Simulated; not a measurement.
Input (CCSD(T)/6-31G*):

Input:
```yaml
crystal:
  periodic: [false, false, false]
  atoms:
    - {symbol: C, position_ang: [-0.14705728, -0.01302798, 0.65292698]}
    - {symbol: F, position_ang: [0.01653730, 1.14223575, -0.25159314]}
    - {symbol: F, position_ang: [-0.01718667, -1.12927050, -0.30451251]}
    - {symbol: H, position_ang: [0.88818797, -0.03851944, 1.08738899]}
basis:
  gaussian:
    orbitals: 6-31G*
total_charge: -1
magnetization: {spin_polarized: false}
correlation: {method: ccsd_t, electrons: outside_noble_gas}
```

Output:

```
Functional definition: HF
integrals: 0.01 GiB planned
432 factors; integrals over basis functions are off by at most 6.6e-4 eV
mean field: 0.08 GiB planned
mean field evaluation 1: about -6453.6126 eV, gradient 2.3e1 eV
mean field evaluation 2: about -6453.6258 eV, gradient 2.3e1 eV
mean field evaluation 4: about -6454.8447 eV, gradient 1.7e0 eV
mean field evaluation 8: about -6454.8687 eV, gradient 5.8e-4 eV
mean field evaluation 16: about -6454.8658 eV, gradient 6.3e-1 eV
mean field -6454.86868440 eV, -237.2120488846 hartree, gradient 4.7e-6 eV, S^2 0.000000; 0 other end points of the search recorded, 0 dependent functions left out
3 core orbitals not correlated
reference -6454.86868440 eV, -237.2120488846 hartree; 10, 10 occupied and 34, 34 virtual orbitals, 432 factors
second order -12.85437532 eV of doubles, -0.00000000 eV of singles
coupled cluster: 0.07 GiB planned
cycle   1  -12.86981395 eV  change   -1.5e-2 eV  update   8.4e-2
cycle   2  -13.18236452 eV  change   -3.1e-1 eV  update   2.4e-2
cycle   3  -13.26457058 eV  change   -8.2e-2 eV  update   1.2e-2
cycle   4  -13.26181357 eV  change    2.8e-3 eV  update   2.6e-3
cycle   5  -13.26104223 eV  change    7.7e-4 eV  update   1.3e-3
cycle   6  -13.26154089 eV  change   -5.0e-4 eV  update   4.7e-4
cycle   7  -13.26131775 eV  change    2.2e-4 eV  update   1.6e-4
cycle   8  -13.26133309 eV  change   -1.5e-5 eV  update   4.9e-5
cycle   9  -13.26137312 eV  change   -4.0e-5 eV  update   1.6e-5
cycle  10  -13.26136913 eV  change    4.0e-6 eV  update   5.6e-6
perturbative correction -0.28616135 eV, -0.0105162358 hartree
Total energy: -6468.41621488 eV, -237.7099114470 hartree
```

It need not be the lowest isomer of its formula. Whether it binds its extra electron was not tested at this geometry.
